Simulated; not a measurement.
Input file:

```yaml
crystal:
  periodic: [false, false, false]
  atoms:
    - {symbol: Al, position_ang: [0.084376, 0.005225, 1.840215]}
    - {symbol: C, position_ang: [-0.080498, 0.013599, -0.093313]}
    - {symbol: Cl, position_ang: [-0.003878, -0.018825, -1.746902]}
basis:
  gaussian: {orbitals: cc-pVDZ}
magnetization: {spin_polarized: true, initial_magnetization: 2}
hamiltonian: {xc: {name: r2SCAN}}
correlation: {method: bccd_t, electrons: outside_noble_gas, diis_vectors: 12}
scf: {omitted_lower_state_checks: [cluster_reference]}
```

```sh
$ dft run in.yaml --threads 1 --pin off --events-out ev --progress --plain --max-ram 2393MiB
```

(1) Roughly how long does this take on 1 thread of Arm Neoverse V1, shared host, and how much host memory?

```
these checks for a lower state are left out or cut short: cluster_reference
511 factors; integrals over basis functions are off by at most 1.5e-3 eV
mean field evaluation 1: about -20145.2174 eV, gradient 3.2e1 eV
mean field evaluation 2: about -20145.2171 eV, gradient 3.2e1 eV
mean field evaluation 4: about -20147.1772 eV, gradient 1.8e1 eV
mean field evaluation 8: about -20150.9601 eV, gradient 2.7e-1 eV
mean field evaluation 16: about -20150.9613 eV, gradient 5.1e-3 eV
mean field evaluation 32: about -20150.9326 eV, gradient 5.9e-1 eV
mean field -20150.96132911 eV, -740.5341700326 hartree, gradient 6.6e-6 eV, S^2 2.027070; 4 other end points of the search recorded, 0 dependent functions left out
11 core orbitals not correlated: weight in the atoms' cores, before any rotation towards them, 1.000 or more for the frozen orbitals, at most 0.000 for the correlated occupied ones
reference -20114.07457605 eV, -739.1786068604 hartree; 8, 6 occupied and 31, 33 virtual orbitals, 511 factors
second order -7.76583656 eV of doubles, -0.28446307 eV of singles
cycle   1  -8.29239853 eV  change   -2.4e-1 eV  update   9.6e-2
cycle   2  -8.54368578 eV  change   -2.5e-1 eV  update   4.0e-2
cycle   3  -8.64786843 eV  change   -1.0e-1 eV  update   1.8e-2
cycle   4  -8.65344014 eV  change   -5.6e-3 eV  update   7.4e-3
cycle   5  -8.65283619 eV  change    6.0e-4 eV  update   4.4e-3
cycle   6  -8.65330820 eV  change   -4.7e-4 eV  update   2.3e-3
cycle   7  -8.65347793 eV  change   -1.7e-4 eV  update   1.2e-3
cycle   8  -8.65365974 eV  change   -1.8e-4 eV  update   6.6e-4
cycle   9  -8.65363767 eV  change    2.2e-5 eV  update   3.5e-4
cycle  10  -8.65357003 eV  change    6.8e-5 eV  update   1.8e-4
cycle  11  -8.65357545 eV  change   -5.4e-6 eV  update   9.2e-5
cycle  12  -8.65359216 eV  change   -1.7e-5 eV  update   5.4e-5
cycle  13  -8.65358354 eV  change    8.6e-6 eV  update   2.7e-5
cycle  14  -8.65358347 eV  change    7.6e-8 eV  update   1.1e-5
perturbative correction -0.28893814 eV, -0.0106182809 hartree
Total energy: -20123.01709766 eV, -739.5072384681 hartree
Checks for a lower state left out: cluster_reference
```

Answers

(1) 9 s wall and 0.16 GiB.
